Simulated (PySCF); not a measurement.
C3H6Cl (SMILES [CH2-]CCCl), charge -1, singlet, at the geometry of the source list (in this run its highest filled SCF level lies above zero, so its values depend strongly on the basis, on diffuse functions most of all). Base run: PySCF with PBE0/STO-3G.

PySCF was given this input:
```python
from pyscf import gto, scf, dft

mol = gto.Mole()
mol.atom = '''
    C     0.049790   -0.684144    0.000000
    C     1.522748   -0.286968    0.000000
    C    -0.842839    0.541121    0.000000
    H    -0.179108   -1.293917    0.879201
    H    -0.179108   -1.293917   -0.879201
    Cl   -2.575649    0.097943    0.000000
    H     1.772043    0.305904   -0.884730
    H     1.772043    0.305904    0.884730
    H    -0.669958    1.154036    0.886460
    H    -0.669958    1.154036   -0.886460
'''
mol.basis = 'sto-3g'
mol.charge = -1
mol.spin = 0
mol.verbose = 5
mol.build()

mf = dft.RKS(mol)
mf.xc = 'pbe0'
mf.kernel()
```

Each row names what was changed in the base input (with any setting that the change needs).

| change | ΔE vs base (eV) | <S^2> | SCF cycles |
|---|---|---|---|
| base | 0.00 | 0.000 | 10 |
| charge = -1; multiplicity = 3 | 3.85 | 2.006 | 10 |
| charge = -2; multiplicity = 2 | 13.84 | 0.753 | 9 |
| charge = 0; multiplicity = 2 | -4.03 | 0.753 | 10 |
| charge = -1; multiplicity = 5 | 18.18 | 6.006 | 12 |
| charge = 0; multiplicity = 4; reference = restricted open-shell | ___ | 3.750 | 10 |
| charge = -1; multiplicity = 5; reference = restricted open-shell | 18.23 | 6.000 | 14 |
| reference = unrestricted | 0.00 | 0.000 | 10 |
| charge = 0; multiplicity = 4 | 4.66 | 3.756 | 11 |
| charge = 1; multiplicity = 1 | 4.50 | 0.000 | 12 |
| charge = 0; multiplicity = 2; reference = restricted open-shell | -4.00 | 0.750 | 8 |

Problem. One entry is withheld; supply it.

Solution. 
- charge = 0; multiplicity = 4; reference = restricted open-shell, ΔE vs base (eV): 4.70

Open shells are given as the SCF converged; they aren't shown to be the lowest states, and a large step between rows can be another state.

All states are at the same geometry, so the differences are vertical. Another spin state of an ion may lie lower. Anions depend strongly on diffuse functions, and one that lies above the neutral species isn't bound at this level. A row whose <S^2> is well above S(S+1) is a mixture of spin states.
